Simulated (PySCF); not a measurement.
Spectrum to structure. The calculation used TDDFT PBE0/def2-SVPD, vertical, gas phase, core orbitals frozen in the response in PySCF. Geometries: GFN2-xTB, one conformer each.

```
state  E (eV)       f
   S1    4.23  0.0000
   S2    5.33   0.484
   S3    5.70  0.0001
   S4    6.50  0.0029
   S5    7.03   0.142
   S6    7.13   0.015
```

Triplets computed (Tamm–Dancoff): 2.70, 3.89 eV.

Question: Which structure fits? All have the formula C5H6.
A. `C1=C(C1)C=C`
B. `C#C/C=C/C`
C. `C=C=C=CC`

Answer: C. Its S1, at 4.23 eV, is the lowest among the candidates; the nearest of the others has S1 at 5.10 eV. S1 is HOMO-1→LUMO (99%). Löwdin shares by element: HOMO carbon 84% or more (atoms not listed hold the other 16%); LUMO carbon 82% or more (atoms not listed hold the other 18%). At the same level the other candidates give, for their lowest levels:
- `C#C/C=C/C`: 5.51 eV (f 0.000); 5.65 eV (f 0.363); 6.16 eV (f 0.000); 6.72 eV (f 0.002); 7.20 eV (f 0.007); T1 3.43 eV; HOMO -6.84, LUMO -0.68 eV
- `C=CC1=CC1`: 5.10 eV (f 0.358); 5.61 eV (f 0.001); 6.50 eV (f 0.008); 6.67 eV (f 0.003); 6.87 eV (f 0.022); T1 2.83 eV; HOMO -6.60, LUMO -1.15 eV

Run times: 3 timed runs behind this (TDDFT PBE0/def2-SVPD; inputs of 11 atoms) needed 7.1 to 21 s of wall time each, on one thread of Intel Xeon 6975P-C (where recorded). Some hosts were shared, so the times are rough.
